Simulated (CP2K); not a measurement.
**PM6 run of CH5AlO (SMILES [CH3][AlH][OH])**

What is the vertical ionisation energy of CH5AlO at PM6? 

The calculation is run with CP2K 2026.2.

1 further run of the same task is left out (set aside as unsound or not needed).

### 1 Starting point

CH5AlO: 8 atoms, total charge 0, spin state singlet. As SMILES, `[CH3][AlH][OH]`. The coordinates come from a PBE0-D4/def2-TZVP relaxation. This is one conformer, not always the lowest.

Bond lengths: C1–Al2 1.941 Å, Al2–O3 1.701 Å, C1–H4 1.095 Å, C1–H5 1.092 Å, C1–H6 1.095 Å, Al2–H7 1.589 Å, O3–H8 0.956 Å. Angles: C1–Al2–O3 117.6°, C1–Al2–H7 124.2°, O3–Al2–H7 118.3°, Al2–C1–H4 111.0°, Al2–C1–H5 111.9°, Al2–C1–H6 111.2°, Al2–O3–H8 122.5°, H4–C1–H5 107.9°, H4–C1–H6 106.4°, H5–C1–H6 108.2°.

### 2 A single-point energy at PM6

job.inp

```
&GLOBAL
  PROJECT_NAME job
  RUN_TYPE ENERGY
  PRINT_LEVEL MEDIUM
&END GLOBAL

&FORCE_EVAL
  METHOD Quickstep
  &DFT
    CHARGE 0
    MULTIPLICITY 1
    &QS
      METHOD PM6
      EPS_DEFAULT 1.0E-10
      &SE
        &COULOMB
          CUTOFF [angstrom] 50
          RC_RANGE [angstrom] 0
        &END COULOMB
        &EXCHANGE
          CUTOFF [angstrom] 50
          RC_RANGE [angstrom] 0
        &END EXCHANGE
      &END SE
    &END QS
    &POISSON
      PERIODIC NONE
      POISSON_SOLVER ANALYTIC
    &END POISSON
    &SCF
      SCF_GUESS ATOMIC
      EPS_SCF 1.0E-07
      MAX_SCF 150
      ADDED_MOS 4
      &DIAGONALIZATION
        ALGORITHM STANDARD
      &END DIAGONALIZATION
      &MIXING
        METHOD DIRECT_P_MIXING
        ALPHA 0.4
      &END MIXING
    &END SCF
    &PRINT
      &MOMENTS
        PERIODIC F
        REFERENCE COM
        MAX_MOMENT 1
      &END MOMENTS
      &MO ON
        ENERGIES T
        OCCUPATION_NUMBERS T
        NDIGITS 6
        &EACH
          QS_SCF 0
        &END EACH
        ADD_LAST NUMERIC
      &END MO
      &HIRSHFELD OFF
      &END HIRSHFELD
    &END PRINT
  &END DFT
  &SUBSYS
    &CELL
      ABC [angstrom] 11.2 12.3 10.2
      PERIODIC NONE
    &END CELL
    &COORD
      C     -0.777900     0.982200    -0.070900
      Al     0.579700    -0.394200    -0.239900
      O      0.544600    -1.676400     0.876800
      H     -0.325100     1.954500     0.149300
      H     -1.491400     0.755400     0.724300
      H     -1.335700     1.105000    -1.004800
      H      1.716800    -0.394500    -1.350200
      H      1.181200    -2.389100     0.859500
    &END COORD
    &TOPOLOGY
      &CENTER_COORDINATES
      &END CENTER_COORDINATES
    &END TOPOLOGY
  &END SUBSYS
&END FORCE_EVAL
```

Command:

```console
$ OMP_NUM_THREADS=1 cp2k.psmp -i job.inp -o job.out
```

Standard output:

```text
CP2K| version string:                                       CP2K version 2026.2
[...]
 GLOBAL| Method name                                                        CP2K
[...]
 GLOBAL| Run type                                                         ENERGY
[...]
                             - Atoms:                                          8
[...]
                             - Spherical basis functions:                     22
[...]
 Number of electrons:                                                         18
[...]
     1 P_Mix/Diag. 0.40E+00    0.0     0.71701390       -14.7690937868 -1.48E+01
[...]
    15 DIIS/Diag.  0.79E-07    0.0     0.00000007       -19.5994510241 -2.36E-12
  *** SCF run converged in    15 steps ***
  Core-core repulsion energy [eV]:                            748.29836697888436
  Core Hamiltonian energy [eV]:                              -897.90605193220927
  Two-electron integral energy [eV]:                         -767.44100048468590
  Electronic energy [eV]:                                   -1281.62655217455222
  Total energy [eV]:                                         -533.32818519566786
  Atomic reference energy [eV]:                               531.36262093934943
  Heat of formation [kcal/mol]:                               -45.32699214075124
[...]
 SE_DIPOLE| Moment [Debye]         -0.92396845      -0.15157227       1.01247150
 SE_DIPOLE| Derivative [a.u.]       0.00000000       0.00000000       0.00000000
 ENERGY| Total FORCE_EVAL ( QS ) energy [hartree]            -19.599451024140695
[...]
```

It took 0.2 s on 1 thread of Arm Neoverse V2, shared host.

### 3 The doublet cation at the same level

gas.inp

```
&GLOBAL
  PROJECT_NAME gas
  RUN_TYPE ENERGY
  PRINT_LEVEL MEDIUM
&END GLOBAL

&FORCE_EVAL
  METHOD QUICKSTEP
  &DFT
    CHARGE 1
    MULTIPLICITY 2
    LSD T
    ! Quickstep
    &QS
      METHOD PM6
      EPS_DEFAULT 1.0E-10
      &SE
        &COULOMB
          CUTOFF [angstrom] 50
          RC_RANGE [angstrom] 0
        &END COULOMB
        &EXCHANGE
          CUTOFF [angstrom] 50
          RC_RANGE [angstrom] 0
        &END EXCHANGE
      &END SE
    &END QS
    ! cluster boundary conditions
    &POISSON
      PERIODIC NONE
      POISSON_SOLVER ANALYTIC
    &END POISSON
    ! SCF settings
    &SCF
      SCF_GUESS ATOMIC
      EPS_SCF 1.0E-07
      MAX_SCF 150
      ADDED_MOS 4
      &DIAGONALIZATION
        ALGORITHM STANDARD
      &END DIAGONALIZATION
      &MIXING
        METHOD DIRECT_P_MIXING
        ALPHA 0.4
      &END MIXING
    &END SCF
    ! extra output
    &PRINT
      &MOMENTS
        PERIODIC F
        REFERENCE COM
        MAX_MOMENT 1
      &END MOMENTS
      &MO ON
        ENERGIES T
        OCCUPATION_NUMBERS T
        NDIGITS 6
        &EACH
          QS_SCF 0
        &END EACH
        ADD_LAST NUMERIC
      &END MO
      &HIRSHFELD OFF
      &END HIRSHFELD
    &END PRINT
  &END DFT
  &SUBSYS
    ! vacuum box
    &CELL
      ABC 11.2 12.3 10.2
      PERIODIC NONE
    &END CELL
    &COORD
      C     -0.777900     0.982200    -0.070900
      Al     0.579700    -0.394200    -0.239900
      O      0.544600    -1.676400     0.876800
      H     -0.325100     1.954500     0.149300
      H     -1.491400     0.755400     0.724300
      H     -1.335700     1.105000    -1.004800
      H      1.716800    -0.394500    -1.350200
      H      1.181200    -2.389100     0.859500
    &END COORD
    &TOPOLOGY
      &CENTER_COORDINATES
      &END CENTER_COORDINATES
    &END TOPOLOGY
  &END SUBSYS
&END FORCE_EVAL
```

Command:

```console
$ OMP_NUM_THREADS=1 cp2k.psmp -i gas.inp > gas.out 2>&1
```

Standard output:

```text
CP2K| version string:                                       CP2K version 2026.2
[...]
 GLOBAL| Method name                                                        CP2K
[...]
 GLOBAL| Run type                                                         ENERGY
[...]
                             - Atoms:                                          8
[...]
                             - Spherical basis functions:                     22
[...]
 Number of electrons:                                                          9
[...]
     1 P_Mix/Diag. 0.40E+00    0.0     0.38602536       -15.3478665556 -1.53E+01
[...]
    38 DIIS/Diag.  0.42E-07    0.0     0.00000005       -19.2106571763 -1.17E-13
  *** SCF run converged in    38 steps ***
  Core-core repulsion energy [eV]:                            748.29836697888436
  Core Hamiltonian energy [eV]:                              -871.20794842146563
  Two-electron integral energy [eV]:                         -799.67797023643016
  Electronic energy [eV]:                                   -1271.04693353968082
  Total energy [eV]:                                         -522.74856656079646
  Atomic reference energy [eV]:                               531.36262093934943
  Heat of formation [kcal/mol]:                               198.64482876179366
[...]
 SE_DIPOLE| Moment [Debye]         -1.57870584      -2.00260557       3.21252791
 SE_DIPOLE| Derivative [a.u.]       0.00000000       0.00000000       0.00000000
 ENERGY| Total FORCE_EVAL ( QS ) energy [hartree]            -19.210657176292255
[...]
```

Run time: 0.26 s. Hardware: 1 thread of Arm Neoverse V2, shared host.

### 4 Outcome

Level: PM6.

```
                                          quantity           value
                      singlet CH5AlO: total energy    -19.59945 Eh
                     singlet CH5AlO: dipole moment          1.38 D
                       singlet CH5AlO: HOMO energy       -10.84 eV
                       singlet CH5AlO: LUMO energy         1.91 eV
                     singlet CH5AlO: HOMO–LUMO gap        12.75 eV
                 singlet CH5AlO: heat of formation  -45.3 kcal/mol
                      doublet cation: total energy    -19.21066 Eh
doublet cation: HOMO energy (highest over α and β)       -16.92 eV
 doublet cation: LUMO energy (lowest over α and β)       -10.31 eV
                 doublet cation: heat of formation  198.6 kcal/mol
vertical ionisation energy (to the doublet cation)       10.580 eV
```

**Reading.** The vertical ionisation energy comes to 10.58 eV (244 kcal/mol).
